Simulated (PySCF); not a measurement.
Isomers of C3H7N. Theory: PBE0-D3(BJ)/def2-SVP geometry optimisation, gas phase (PySCF). One conformer each; no zero-point energy, no entropy. No frequencies were run at this level. Point groups hold within 0.08 Å.

Question: Order them by energy at this level, lowest first, and give relative energies in kcal/mol.
A. `[CH2:1]=[N:2][CH2:3][CH3:4]` with C1–N2–C3–C4 -122°
B. `[H]/[N:4]=[CH:3]\[CH2:2][CH3:1]` with C1–C2–C3–N4 122°

Answer: B (0.0), A (6.2).

As drawn, the lower has an N–H bond, which the higher lacks.

```
    SMILES      E (Eh)  E rel (kcal/mol)  dipole (D)  point group      A, B, C (MHz)
[H]/N=C\CC  -172.93166               0.0        2.49           C1  24129, 4259, 4136
     C=NCC  -172.92174               6.2        1.34           C1  24847, 4590, 4457
```

Question: How do the relative energies change in single points at PBE0/pcSseg-1 (no added dispersion term) on the same geometries?

Answer: 
```
    SMILES  PBE0-D3(BJ)/def2-SVP (kcal/mol)  PBE0/pcSseg-1 (kcal/mol)  shift
[H]/N=C\CC                              0.0                       0.0    0.0
     C=NCC                              6.2                       6.2    0.0
```

Each column counts from its own lowest isomer. The order is unchanged; the largest shift is 0.0 kcal/mol.

Wall-clock times with 11 atoms in the input: PBE0/pcSseg-1 NMR shielding (2 runs), 6 to 7.3 s each; PBE0-D3(BJ)/def2-SVP geometry optimisation (2 runs), 9.1 to 23 s each. They ran on one thread of Intel Xeon Platinum 8488C (where recorded). The times give a sense of scale, and aren't a controlled comparison. Some hosts were shared with other jobs.
